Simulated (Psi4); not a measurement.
**BNH6O (SMILES [NH3+][BH2-]O) at TPSS/cc-pVDZ**

What is the energy change on altering one bond length of BNH6O at TPSS/cc-pVDZ? 

Program for the calculation: Psi4 1.11.

3 further runs of the same task are left out: 3 that didn't finish.

## Step 1: The system as given

The species is BNH6O (9 atoms), meant as a singlet with charge 0. SMILES: `[NH3+][BH2-]O`. The shape is that of a GFN2-xTB optimisation. This is one conformer, not always the lowest.

Bond lengths: N1–B2 1.790 Å, B2–O3 1.407 Å, N1–H4 1.012 Å, N1–H5 1.012 Å, N1–H6 1.013 Å, B2–H7 1.186 Å, B2–H8 1.195 Å, O3–H9 0.955 Å. Some angles: N1–B2–O3 103.8°, N1–B2–H7 101.1°, N1–B2–H8 101.9°, O3–B2–H7 112.3°, O3–B2–H8 117.8°, B2–N1–H4 109.7°, B2–N1–H5 104.6°, B2–N1–H6 110.3°, B2–O3–H9 113.0°, H7–B2–H8 116.7°.

## Step 2: A single-point energy at TPSS/cc-pVDZ

The input, bh6no.dat:

```
memory 1600 mb

molecule {
  0 1
  N     -0.594820     0.588420    -0.642590
  B      0.419800    -0.664420     0.134950
  O      1.082380     0.030930     1.163530
  H     -0.993350     0.223030    -1.497480
  H      0.043730     1.349630    -0.837240
  H     -1.321570     0.896120    -0.008140
  H      1.148200    -0.953250    -0.755160
  H     -0.393550    -1.480850     0.449290
  H      0.609180     0.010380     1.992840
  symmetry c1
}

set basis cc-pVDZ
set reference rks
set puream true
set e_convergence 1e-09
set d_convergence 1e-08
set scf_type pk
set dft_radial_points 99
set dft_spherical_points 590

energy_value, wavefunction = energy("tpss", return_wfn=True)
oeprop(wavefunction, "MULLIKEN_CHARGES", "LOWDIN_CHARGES", "DIPOLE")
```

Command:

```
$ psi4 -n 1 bh6no.dat bh6no.out
```

bh6no.out:

```text
[...]
  Running in c1 symmetry.
[...]
  Nuclear repulsion =   77.651244893891501
[...]
  Multiplicity = 1
[...]
  Nalpha       = 13
  Nbeta        = 13
[...]
    Number of basis functions: 72
[...]
   @RKS iter   1:  -158.12795303779484   -2.33681e-01   1.28293e-02 ADIIS/DIIS
[...]
   @RKS iter  11:  -158.50581441981146   -5.88329e-12   6.84836e-09 DIIS
[...]
    Orbital Energies [Eh]
    ---------------------
    Doubly Occupied:
       1A    -18.843455     2A    -14.170097     3A     -6.559038
       4A     -0.894590     5A     -0.863029     6A     -0.492112
       7A     -0.492085     8A     -0.463743     9A     -0.383860
      10A     -0.314096    11A     -0.287003    12A     -0.215832
      13A     -0.208423
[...]
  @RKS Final Energy:  -158.50581441981146
   => Energetics <=
    Nuclear Repulsion Energy =             77.6512448938915014
    One-Electron Energy =                -368.9148138056959851
    Two-Electron Energy =                 154.6757100552501072
    DFT Exchange-Correlation Energy =     -21.9179555632570775
    Empirical Dispersion Energy =           0.0000000000000000
    VV10 Nonlocal Energy =                  0.0000000000000000
    Total Energy =                       -158.5058144198114576
[...]
 Multipole Moments:
 ------------------------------------------------------------------------------------
     Multipole            Electronic (a.u.)      Nuclear  (a.u.)        Total (a.u.)
 ------------------------------------------------------------------------------------
 L = 1.  Multiply by 2.5417464519 to convert [e a0] to [Debye]
 Dipole X            :          1.1047630           -2.5043616           -1.3995986
 Dipole Y            :          0.6949714            0.5288151            1.2237865
 Dipole Z            :          1.3047451           -1.7726383           -0.4678933
 Magnitude           :                                                    1.9171473
[...]
  Mulliken Charges: (a.u.)
   Center  Symbol    Alpha    Beta     Spin     Total
       1     N     3.48624  3.48624  0.00000  0.02753
       2     B     2.51091  2.51091  0.00000 -0.02182
       3     O     4.09068  4.09068  0.00000 -0.18135
       4     H     0.44117  0.44117  0.00000  0.11766
       5     H     0.44080  0.44080  0.00000  0.11839
       6     H     0.44629  0.44629  0.00000  0.10742
       7     H     0.56247  0.56247  0.00000 -0.12494
       8     H     0.57994  0.57994  0.00000 -0.15989
       9     H     0.44150  0.44150  0.00000  0.11700
   Total alpha = 13.00000, Total beta = 13.00000, Total charge = -0.00000
[...]
```

Run time: 27 s. Hardware: 1 thread of Intel Xeon 6975P-C (Granite Rapids), shared host; peak memory 1.1 GiB.

## Step 3: The distorted shape: energy and gradient at TPSS/cc-pVDZ

The input, job.inp:

```
memory 1600 mb

molecule m {
  0 1
  N     -0.746985     0.776312    -0.759200
  B      0.419800    -0.664420     0.134950
  O      1.082380     0.030930     1.163530
  H     -1.145515     0.410922    -1.614090
  H     -0.108435     1.537522    -0.953850
  H     -1.473735     1.084012    -0.124750
  H      1.148200    -0.953250    -0.755160
  H     -0.393550    -1.480850     0.449290
  H      0.609180     0.010380     1.992840
  symmetry c1
  no_reorient
  no_com
}

set puream true
set e_convergence 1e-09
set d_convergence 1e-08
set scf_type pk
set dft_radial_points 99
set dft_spherical_points 590

E, wfn = gradient("tpss/cc-pVDZ", return_wfn=True)
oeprop(wfn, "QUADRUPOLE", "DIPOLE", "MULLIKEN_CHARGES", title="TPSS")
```

Command:

```
$ psi4 -i job.inp -o job.out -n 1
```

job.out (excerpt; [...] marks lines left out):

```text
[...]
  Running in c1 symmetry.
[...]
  Nuclear repulsion =   74.171820346830742
[...]
  Multiplicity = 1
[...]
  Nalpha       = 13
  Nbeta        = 13
[...]
    Number of basis functions: 72
[...]
   @RKS iter   1:  -158.13933672220236   -3.71039e-01   1.26989e-02 DIIS/ADIIS
[...]
   @RKS iter  11:  -158.50076603364641   -3.49587e-12   4.40143e-09 DIIS
[...]
  @RKS Final Energy:  -158.50076603364641
   => Energetics <=
    Nuclear Repulsion Energy =             74.1718203468307422
    One-Electron Energy =                -362.0331709010284271
    Two-Electron Energy =                 151.2371502847788065
    DFT Exchange-Correlation Energy =     -21.8765657642275606
    Empirical Dispersion Energy =           0.0000000000000000
    VV10 Nonlocal Energy =                  0.0000000000000000
    Total Energy =                       -158.5007660336464141
[...]
  -Total Gradient:
     Atom            X                  Y                   Z
    ------   -----------------  -----------------  -----------------
       1       -0.018189552710     0.024852279193    -0.014217679795
       2        0.000036143371    -0.006099373711    -0.010608898650
       3       -0.011751993718    -0.007900284139     0.012780828925
       4        0.005894037401     0.000283168606     0.009747861274
       5       -0.003843402361    -0.008798718199     0.003569920124
       6        0.008019129559    -0.004549821739    -0.003545352760
       7       -0.005144188573    -0.003084721688     0.016148275698
       8        0.014975209634     0.003807661837    -0.000070654542
       9        0.009991658321     0.001484464715    -0.013804126524
[...]
 Multipole Moments:
 ------------------------------------------------------------------------------------
[...]
  Mulliken Charges: (a.u.)
   Center  Symbol    Alpha    Beta     Spin     Total
       1     N     3.54097  3.54097  0.00000 -0.08194
       2     B     2.49627  2.49627  0.00000  0.00746
       3     O     4.07942  4.07942  0.00000 -0.15883
       4     H     0.44165  0.44165  0.00000  0.11671
       5     H     0.44059  0.44059  0.00000  0.11882
       6     H     0.44534  0.44534  0.00000  0.10932
       7     H     0.55061  0.55061  0.00000 -0.10123
       8     H     0.56716  0.56716  0.00000 -0.13432
       9     H     0.43799  0.43799  0.00000  0.12402
   Total alpha = 13.00000, Total beta = 13.00000, Total charge =  0.00000
[...]
```

Wall time 31 s (1 thread of Intel Xeon 6975P-C (Granite Rapids), shared host); peak memory 1.1 GiB.

## Step 4: Summary of results

At TPSS/cc-pVDZ:

```
                                                         quantity          value
                                        first shape: total energy  -158.50581 Eh
                                       first shape: dipole moment         4.87 D
                                         first shape: HOMO energy       -5.67 eV
                                         first shape: LUMO energy        0.34 eV
                                       first shape: HOMO–LUMO gap        6.02 eV
                                    distorted shape: total energy  -158.50077 Eh
                                   distorted shape: dipole moment         4.45 D
                                     distorted shape: HOMO energy       -6.01 eV
                                     distorted shape: LUMO energy        0.43 eV
                                   distorted shape: HOMO–LUMO gap        6.44 eV
                        distorted shape: largest force on an atom     1.744 eV/Å
energy change with the N1–B2 bond stretched from 1.790 to 2.058 Å       0.137 eV
```

In words: With the N1–B2 bond stretched from 1.790 to 2.058 Å the energy rises by 0.14 eV (13.3 kJ/mol). The first shape isn't relaxed at this level, so the change isn't measured from a minimum. Mulliken charges (first shape) run from -0.18 on O3 to +0.12 on H5. Mulliken charges (distorted shape) run from -0.16 on O3 to +0.12 on H9.
